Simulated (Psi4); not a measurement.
# C2H3F3 (1,1,2-trifluoroethane) at OMP2/def2-SVP (density fitting for correlation)

What is the vertical ionisation energy of C2H3F3 (1,1,2-trifluoroethane) at OMP2/def2-SVP (density fitting for correlation)? 

Program for the calculation: Psi4 1.11.

8 further runs of the same task are left out: 8 that didn't finish.

**1. The system as given**

C2H3F3: 8 atoms, total charge 0, spin state singlet. SMILES: `FCC(F)F`. The shape is that of a PBE0-D4/def2-TZVP optimisation. This is one conformer, not always the lowest.

Bond lengths: F1–C2 1.372 Å, C2–C3 1.509 Å, C3–F4 1.352 Å, C3–F5 1.356 Å, C2–H6 1.093 Å, C2–H7 1.093 Å, C3–H8 1.095 Å. Some angles: F1–C2–C3 109.3°, C2–C3–F4 110.4°, C2–C3–F5 108.3°, F4–C3–F5 107.9°, F1–C2–H6 109.4°, F1–C2–H7 109.2°, C3–C2–H6 109.5°, C3–C2–H7 109.4°, C2–C3–H8 113.0°, F4–C3–H8 108.2°.

**2. A single-point energy at OMP2/def2-SVP (density fitting for correlation)**

Contents of c2h3f3.py:

```python
import psi4

psi4.set_memory('1600 MB')
psi4.set_num_threads(1)
psi4.core.set_output_file('c2h3f3.out', False)

geom = psi4.geometry("""
0 1
F     -1.142800    -0.681000     1.163100
C     -0.188200     0.195100     0.711800
C      0.172900    -0.152400    -0.711300
F      0.824200    -1.335800    -0.756500
F      1.011700     0.803600    -1.182200
H      0.701700     0.118900     1.342500
H     -0.588500     1.211500     0.747300
H     -0.698800    -0.217000    -1.370500
symmetry c1
no_reorient
no_com
""")

psi4.set_options({
    'basis': 'def2-SVP',
    'puream': True,
    'e_convergence': 1e-09,
    'd_convergence': 1e-08,
    'scf_type': 'pk',
    'num_frozen_docc': 5,
})

result, w = psi4.energy('omp2', molecule=geom, return_wfn=True)
print(f'total energy {result:.8f} hartree = {result * 27.211386:.5f} eV')
```

On the command line:

```bash
$ python c2h3f3.py
```

c2h3f3.out:

```text
=> Loading Basis Set <=

    Name: DEF2-SVP
    Role: ORBITAL
    Keyword: BASIS

         ---------------------------------------------------------
                                   SCF
                              RHF Reference
                        1 Threads,   1525 MiB Core
         ---------------------------------------------------------

  ==> Geometry <==

    Molecular point group: c1
    Full point group: C1

    Geometry (in Angstrom), charge = 0, multiplicity = 1:

       Center              X                  Y                   Z               Mass
    ------------   -----------------  -----------------  -----------------  -----------------
         F           -1.142800000000    -0.681000000000     1.163100000000    18.998403162730
         C           -0.188200000000     0.195100000000     0.711800000000    12.000000000000
         C            0.172900000000    -0.152400000000    -0.711300000000    12.000000000000
         F            0.824200000000    -1.335800000000    -0.756500000000    18.998403162730
         F            1.011700000000     0.803600000000    -1.182200000000    18.998403162730
         H            0.701700000000     0.118900000000     1.342500000000     1.007825032230
         H           -0.588500000000     1.211500000000     0.747300000000     1.007825032230
         H           -0.698800000000    -0.217000000000    -1.370500000000     1.007825032230

  Running in c1 symmetry.

  Rotational constants: A =      0.27032  B =      0.11966  C =      0.08922 [cm^-1]
  Rotational constants: A =   8103.93104  B =   3587.27381  C =   2674.87755 [MHz]
  Nuclear repulsion =  191.359785586364609

  Charge       = 0
  Multiplicity = 1
  Electrons    = 42
  Nalpha       = 21
  Nbeta        = 21

  ==> Algorithm <==

  SCF Algorithm Type is PK.
  DIIS enabled.
  MOM disabled.
  Fractional occupation disabled.
  Guess Type is SAD.
  Energy threshold   = 1.00e-09
  Density threshold  = 1.00e-08
  Integral threshold = 1.00e-12

  ==> Primary Basis <==

  Basis Set: DEF2-SVP
    Blend: DEF2-SVP
    Number of shells: 39
    Number of basis functions: 85
    Number of Cartesian functions: 90
    Spherical Harmonics?: true
    Max angular momentum: 2

  ==> Integral Setup <==

  Using in-core PK algorithm.
   Calculation information:
      Number of atoms:                   8
      Number of AO shells:              39
      Number of primitives:             75
      Number of atomic orbitals:        90
      Number of basis functions:        85

      Integral cutoff                 1.00e-12
      Number of threads:                 1

  Performing in-core PK
  Using 13362680 doubles for integral storage.
  We computed 283033 shell quartets total.
  Whereas there are 304590 unique shell quartets.

  ==> DiskJK: Disk-Based J/K Matrices <==

    J tasked:                  Yes
    K tasked:                  Yes
    wK tasked:                  No
    Memory [MiB]:             1144
    Schwarz Cutoff:          1E-12

  Minimum eigenvalue in the overlap matrix is 3.7429313484E-03.
  Reciprocal condition number of the overlap matrix is 7.2725880365E-04.
    Using symmetric orthogonalization.

  ==> Pre-Iterations <==

  SCF Guess: Superposition of Atomic Densities via on-the-fly atomic UHF (no occupation information).

   -------------------------
    Irrep   Nso     Nmo
   -------------------------
     A         85      85
   -------------------------
    Total      85      85
   -------------------------

  ==> Iterations <==

                        Total Energy        Delta E     RMS |[F,P]|

   @RHF iter SAD:  -374.80272385131906   -3.74803e+02   0.00000e+00
   @RHF iter   1:  -375.41481819886229   -6.12094e-01   4.85293e-03 DIIS/ADIIS
   @RHF iter   2:  -375.47567699951020   -6.08588e-02   2.47249e-03 DIIS/ADIIS
   @RHF iter   3:  -375.49033549640239   -1.46585e-02   4.78859e-04 DIIS/ADIIS
   @RHF iter   4:  -375.49127422170176   -9.38725e-04   8.75530e-05 DIIS
   @RHF iter   5:  -375.49131370801894   -3.94863e-05   2.27192e-05 DIIS
   @RHF iter   6:  -375.49131660361093   -2.89559e-06   6.69301e-06 DIIS
   @RHF iter   7:  -375.49131691687279   -3.13262e-07   2.16191e-06 DIIS
   @RHF iter   8:  -375.49131693930781   -2.24350e-08   6.94831e-07 DIIS
   @RHF iter   9:  -375.49131694223695   -2.92914e-09   9.99408e-08 DIIS
   @RHF iter  10:  -375.49131694230732   -7.03722e-11   2.78914e-08 DIIS
   @RHF iter  11:  -375.49131694231181   -4.49063e-12   1.03653e-08 DIIS
   @RHF iter  12:  -375.49131694231227   -4.54747e-13   3.40145e-09 DIIS
  Energy and wave function converged.

  ==> Post-Iterations <==

    Orbital Energies [Eh]
    ---------------------

    Doubly Occupied:

       1A    -26.315300     2A    -26.309526     3A    -26.293941
       4A    -11.420695     5A    -11.339601     6A     -1.652632
       7A     -1.593128     8A     -1.584802     9A     -1.048227
      10A     -0.903837    11A     -0.799481    12A     -0.780545
      13A     -0.770962    14A     -0.720799    15A     -0.709425
      16A     -0.674904    17A     -0.663882    18A     -0.640741
      19A     -0.608428    20A     -0.554407    21A     -0.522975

    Virtual:

      22A      0.187671    23A      0.200340    24A      0.240662
      25A      0.258187    26A      0.334532    27A      0.388752
      28A      0.432512    29A      0.640239    30A      0.653547
      31A      0.694763    32A      0.710733    33A      0.740339
      34A      0.787199    35A      0.806985    36A      0.840822
      37A      0.854362    38A      0.878934    39A      0.926774
      40A      1.316608    41A      1.352016    42A      1.380223
      43A      1.431095    44A      1.453648    45A      1.569264
      46A      1.597492    47A      1.616310    48A      1.654721
      49A      1.701828    50A      1.765783    51A      1.779372
      52A      1.891200    53A      1.955332    54A      1.999584
      55A      2.019798    56A      2.033267    57A      2.114346
      58A      2.133994    59A      2.152953    60A      2.205560
      61A      2.267794    62A      2.278861    63A      2.373750
      64A      2.476461    65A      2.596189    66A      2.693234
      67A      2.762926    68A      3.068851    69A      3.122298
      70A      3.204479    71A      3.430929    72A      3.438159
      73A      3.448101    74A      3.460228    75A      3.483571
      76A      3.507324    77A      3.516311    78A      3.686482
      79A      3.735419    80A      3.785310    81A      3.837682
      82A      3.903057    83A      4.145885    84A      4.190831
      85A      4.263139

    Final Occupation by Irrep:
              A
    DOCC [    21 ]
    NA   [    21 ]
    NB   [    21 ]

  @RHF Final Energy:  -375.49131694231227

   => Energetics <=

    Nuclear Repulsion Energy =            191.3597855863646089
    One-Electron Energy =                -901.8857294419822210
    Two-Electron Energy =                 335.0346269133053170
    Total Energy =                       -375.4913169423122667

Computation Completed

Properties will be evaluated at   0.000000,   0.000000,   0.000000 [a0]

Properties computed using the SCF density matrix

 Multipole Moments:

 ------------------------------------------------------------------------------------
     Multipole            Electronic (a.u.)      Nuclear  (a.u.)        Total (a.u.)
 ------------------------------------------------------------------------------------

 L = 1.  Multiply by 2.5417464519 to convert [e a0] to [Debye]
 Dipole X            :        -10.7862076           10.5078221           -0.2783854
 Dipole Y            :         18.6821856          -18.0453727            0.6368128
 Dipole Z            :         11.9126661          -11.8260951            0.0865710
 Magnitude           :                                                    0.7003739

 ------------------------------------------------------------------------------------

	total time  =          1 seconds =       0.02 minutes
  Constructing Basis Sets for DFOCC...

   => Loading Basis Set <=

    Name: (DEF2-SVP AUX)
    Role: JKFIT
    Keyword: DF_BASIS_SCF

   => Loading Basis Set <=

    Name: (DEF2-SVP AUX)
    Role: RIFIT
    Keyword: DF_BASIS_CC

  Module DFOCC Options:
  ----------------------------------------------------------------------------
  ACTIVE                        => (empty)
  BASIS_RELATIVISTIC            => (empty)
  BENCH                         => (empty)
  CC_DIIS_MAX_VECS              => (empty)
  CC_DIIS_MIN_VECS              => (empty)
  CC_LAMBDA                     => (empty)
  CC_MAXITER                    => (empty)
  CC_TYPE                       => (empty)
  CHOLESKY                      => FALSE           !
  CHOLESKY_TOLERANCE            => (empty)
  CI_TYPE                       => (empty)
  COMPUT_S2                     => (empty)
  CUBEPROP_BASIS_FUNCTIONS      => (empty)
  CUBEPROP_FILEPATH             => (empty)
  CUBEPROP_ISOCONTOUR_THRESHOLD => (empty)
  CUBEPROP_ORBITALS             => (empty)
  CUBEPROP_TASKS                => (empty)
  CUBIC_BASIS_TOLERANCE         => (empty)
  CUBIC_BLOCK_MAX_POINTS        => (empty)
  CUBIC_GRID_OVERAGE            => (empty)
  CUBIC_GRID_SPACING            => (empty)
  CUTOFF                        => (empty)
  DDX                           => (empty)
  DEBUG                         => (empty)
  DERTYPE                       => (empty)
  DF_BASIS_CC                   => (empty)
  DIE_IF_NOT_CONVERGED          => (empty)
  DKH_ORDER                     => (empty)
  DOCC                          => (empty)
  DO_DIIS                       => (empty)
  DO_LEVEL_SHIFT                => (empty)
  DO_SCS                        => FALSE           !
  DO_SOS                        => FALSE           !
  E3_SCALE                      => (empty)
  EKT_IP                        => (empty)
  EXTERNAL_POTENTIAL_SYMMETRY   => (empty)
  E_CONVERGENCE                 => 1e-09           !
  FREEZE_CORE                   => (empty)
  FREEZE_CORE_POLICY            => (empty)
  FROZEN_DOCC                   => (empty)
  FROZEN_UOCC                   => (empty)
  HESS_TYPE                     => (empty)
  INTEGRAL_CUTOFF               => (empty)
  INTEGRAL_PACKAGE              => (empty)
  LEVEL_SHIFT                   => (empty)
  LINEQ_SOLVER                  => (empty)
  LITERAL_CFOUR                 => (empty)
  LS_THC_BASIS_TOLERANCE        => (empty)
  LS_THC_DF                     => (empty)
  LS_THC_PRUNING_SCHEME         => (empty)
  LS_THC_RADIAL_POINTS          => (empty)
  LS_THC_SPHERICAL_POINTS       => (empty)
  LS_THC_S_EPSILON              => (empty)
  LS_THC_WEIGHTS_TOLERANCE      => (empty)
  MAT_NUM_COLUMN_PRINT          => (empty)
  MAX_MOGRAD_CONVERGENCE        => (empty)
  MAX_RADIAL_MOMENT             => (empty)
  MBIS_D_CONVERGENCE            => (empty)
  MBIS_MAXITER                  => (empty)
  MBIS_PRUNING_SCHEME           => (empty)
  MBIS_RADIAL_POINTS            => (empty)
  MBIS_SPHERICAL_POINTS         => (empty)
  MOLDEN_WITH_VIRTUAL           => (empty)
  MOLDEN_WRITE                  => (empty)
  MO_DIIS_NUM_VECS              => (empty)
  MO_MAXITER                    => (empty)
  MO_STEP_MAX                   => (empty)
  MP2_AMP_TYPE                  => (empty)
  MP2_OS_SCALE                  => (empty)
  MP2_SOS_SCALE                 => (empty)
  MP2_SOS_SCALE2                => (empty)
  MP2_SS_SCALE                  => (empty)
  MP2_TYPE                      => (empty)
  MP_TYPE                       => (empty)
  NAT_ORBS                      => FALSE           !
  NUM_FROZEN_DOCC               => 5               !
  NUM_FROZEN_UOCC               => (empty)
  NUM_GPUS                      => (empty)
  OCC_ORBS_PRINT                => (empty)
  OEPROP                        => (empty)
  OO_SCALE                      => (empty)
  OPT_METHOD                    => (empty)
  ORBITAL_OPTIMIZER_PACKAGE     => (empty)
  ORB_OPT                       => TRUE            !
  ORB_RESP_SOLVER               => (empty)
  ORTH_TYPE                     => (empty)
  PARENT_SYMMETRY               => (empty)
  PCG_BETA_TYPE                 => (empty)
  PCG_CONVERGENCE               => (empty)
  PCG_MAXITER                   => (empty)
  PCM                           => (empty)
  PE                            => (empty)
  PPL_TYPE                      => (empty)
  PRINT                         => (empty)
  PRINT_NOONS                   => (empty)
  PROPERTIES                    => (empty)
  PROPERTIES_ORIGIN             => (empty)
  PUREAM                        => TRUE            !
  QCHF                          => (empty)
  QC_MODULE                     => (empty)
  RAS1                          => (empty)
  RAS2                          => (empty)
  RAS3                          => (empty)
  RAS4                          => (empty)
  READ_SCF_3INDEX               => (empty)
  REGULARIZATION                => (empty)
  REG_PARAM                     => (empty)
  RELATIVISTIC                  => (empty)
  REMP_A                        => (empty)
  RESTRICTED_DOCC               => (empty)
  RESTRICTED_UOCC               => (empty)
  RMS_MOGRAD_CONVERGENCE        => (empty)
  R_CONVERGENCE                 => (empty)
  SCF_TYPE                      => PK              !
  SCREENING                     => (empty)
  SCS_TYPE                      => (empty)
  SOCC                          => (empty)
  SOS_TYPE                      => (empty)
  TRIPLES_IABC_TYPE             => (empty)
  WFN                           => (empty)
  WFN_TYPE                      => DF-OMP2         !
  WRITER_FILE_LABEL             => (empty)
  ZORA_BASIS_TOLERANCE          => (empty)
  ZORA_NR_DEBUG                 => (empty)
  ZORA_PRUNING_SCHEME           => (empty)
  ZORA_RADIAL_POINTS            => (empty)
  ZORA_SPHERICAL_POINTS         => (empty)

	Warning: cc_lambda option is changed to TRUE
	For this residual convergence, default PCG convergence is:     1.00e-07
	For this energy convergence, default RMS orbital gradient is:     3.16e-07
	For this energy convergence, default MAX orbital gradient is:     2.00e-06

 ==============================================================================
 ==============================================================================
 ==============================================================================

                      DF-OMP2 (DF-OO-MP2)

 ==============================================================================
 ==============================================================================
 ==============================================================================

	MO Hessian type is changed to 'HF'
	MO spaces...

	 FC   OCC   VIR   FV
	----------------------
	  5   16    64    0
	Number of basis functions in the DF-HF basis: 435
	Number of basis functions in the DF-CC basis: 282

	Minimum required memory for amplitudes:     24.00 MB

	Computing DF-MP2 energy using SCF MOs (Canonical DF-MP2)...
	=======================================================================
	Nuclear Repulsion Energy (a.u.)    :   191.35978558636461
	DF-HF Energy (a.u.)                :  -375.49131694231227
	REF Energy (a.u.)                  :  -375.49131694231227
	DF-MP2 Correlation Energy (a.u.)   :    -0.81946534684650
	DF-MP2 Total Energy (a.u.)         :  -376.31078228915879
	=======================================================================

	Number of independent-pairs: 1424

 ==============================================================================
 ================ Performing DF-OMP2 iterations... ============================
 ==============================================================================
	            Minimizing DF-MP2-L Functional
	            ------------------------------
 Iter       E_total           DE           RMS MO Grad      MAX MO Grad      RMS T2
 ----    ---------------    ----------     -----------      -----------     ----------
	successfully fired up coupled DIIS...
   1     -376.3190713115     -8.25e-03       4.23e-04         3.52e-03        1.48e-05
   2     -376.3192145074     -1.43e-04       1.27e-04         1.48e-03        2.38e-06
   3     -376.3192318667     -1.74e-05       8.51e-05         1.27e-03        1.58e-07
   4     -376.3192443303     -1.25e-05       6.26e-05         9.93e-04        1.10e-07
   5     -376.3192584330     -1.41e-05       3.15e-05         4.47e-04        4.12e-08
   6     -376.3192617160     -3.28e-06       1.60e-05         2.12e-04        4.46e-08
   7     -376.3192624404     -7.24e-07       9.73e-06         1.22e-04        9.63e-09
   8     -376.3192626509     -2.10e-07       6.87e-06         1.12e-04        1.26e-08
   9     -376.3192627613     -1.10e-07       5.33e-06         1.01e-04        2.87e-09
  10     -376.3192628316     -7.03e-08       4.32e-06         8.88e-05        4.55e-09
  11     -376.3192628912     -5.97e-08       3.49e-06         7.40e-05        1.57e-09
  12     -376.3192629496     -5.83e-08       2.43e-06         5.22e-05        3.93e-09
  13     -376.3192629729     -2.33e-08       1.86e-06         3.81e-05        2.29e-09
  14     -376.3192629893     -1.64e-08       1.20e-06         2.34e-05        1.26e-09
  15     -376.3192629941     -4.79e-09       9.02e-07         1.62e-05        5.73e-10
  16     -376.3192629972     -3.05e-09       5.65e-07         9.17e-06        1.14e-09
  17     -376.3192629979     -7.72e-10       4.23e-07         6.53e-06        9.40e-10
  18     -376.3192629984     -4.79e-10       2.92e-07         4.78e-06        3.08e-10
  19     -376.3192629986     -2.26e-10       2.09e-07         3.46e-06        1.14e-10
  20     -376.3192629988     -1.23e-10       1.43e-07         3.06e-06        2.35e-10
  21     -376.3192629988     -5.50e-11       1.08e-07         2.72e-06        2.18e-10
  22     -376.3192629988     -3.14e-11       8.76e-08         2.28e-06        1.02e-10
  23     -376.3192629989     -2.72e-11       6.64e-08         1.68e-06        9.14e-11
  24     -376.3192629989     -1.92e-11       4.56e-08         1.06e-06        2.74e-11
  25     -376.3192629989     -5.51e-12       3.82e-08         8.17e-07        1.73e-11

 ==============================================================================
 ======================== DF-OMP2 ITERATIONS ARE CONVERGED ====================
 ==============================================================================

	Computing MP2 energy using optimized MOs...
	=======================================================================
	Nuclear Repulsion Energy (a.u.)    :   191.35978558636461
	DF-HF Energy (a.u.)                :  -375.49131694231227
	REF Energy (a.u.)                  :  -375.48141036694153
	DF-MP2 Correlation Energy (a.u.)   :    -0.82794605659700
	DF-MP2 Total Energy (a.u.)         :  -376.31926299890927
	=======================================================================

	=======================================================================
	================ DF-OMP2 FINAL RESULTS ================================
	=======================================================================
	Nuclear Repulsion Energy (a.u.)    :   191.35978558636461
	DF-HF Energy (a.u.)                :  -375.49131694231227
	REF Energy (a.u.)                  :  -375.48141036694153
	DF-OMP2 Correlation Energy (a.u.)  :    -0.82794605658705
	Edfomp2 - Eref (a.u.)              :    -0.83785263195779
	DF-OMP2 Total Energy (a.u.)        :  -376.31926299889932
	=======================================================================

	total time  =         15 seconds =       0.25 minutes
```

The script printed:

```text
total energy -376.31926300 hartree = -10240.16872 eV
```

It took 20 s on 1 thread of AMD EPYC 7R43 (Zen 3), shared host; peak memory 0.29 GiB.

(Continued in part 2 of 2.)
